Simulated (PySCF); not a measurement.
Gas-phase reaction: t-C2H2Cl2 + 2 Cl ⇌ 2 CCl2 + 2 H

Computed with PySCF (xtb for GFN2) and rigid-rotor harmonic-oscillator thermochemistry at 1 bar. † marks an energy on the PBE0/def2-TZVP geometry and frequencies; other levels use their own. CCSD(T) freezes the core. Open shells (unrestricted): Cl (multiplicity 2), H (multiplicity 2); the rest are closed-shell singlets. GFN2 has no spin-polarisation term. Spin-orbit splitting is ignored; it lowers the true energy and changes the entropy of Cl. CCSD(T) isn't extrapolated to the basis-set limit. Warning, large T1 diagnostic: CCl2 (CCSD(T)/def2-SVP†).

```json
[
 {"level": "BLYP/def2-TZVP†", "ΔH°(298 K), kJ": "604"},
 {"level": "CCSD(T)/def2-SVP†", "ΔH°(298 K), kJ": "699"},
 {"level": "GFN2-xTB", "ΔH°(298 K), kJ": "___"},
 {"level": "HF/def2-TZVP†", "ΔH°(298 K), kJ": "698"},
 {"level": "M06-2X/def2-TZVP†", "ΔH°(298 K), kJ": "___"},
 {"level": "PBE/def2-SVP", "ΔH°(298 K), kJ": "___"},
 {"level": "PBE/def2-TZVP†", "ΔH°(298 K), kJ": "577"},
 {"level": "LDA/def2-TZVP†", "ΔH°(298 K), kJ": "___"},
 {"level": "ωB97X-V/def2-TZVP†", "ΔH°(298 K), kJ": "646"}
]
```

Problem. Some entries are withheld; supply them.

Solution. 
- GFN2-xTB, ΔH°(298 K), kJ: 656
- M06-2X/def2-TZVP†, ΔH°(298 K), kJ: 649
- PBE/def2-SVP, ΔH°(298 K), kJ: 605
- LDA/def2-TZVP†, ΔH°(298 K), kJ: 600
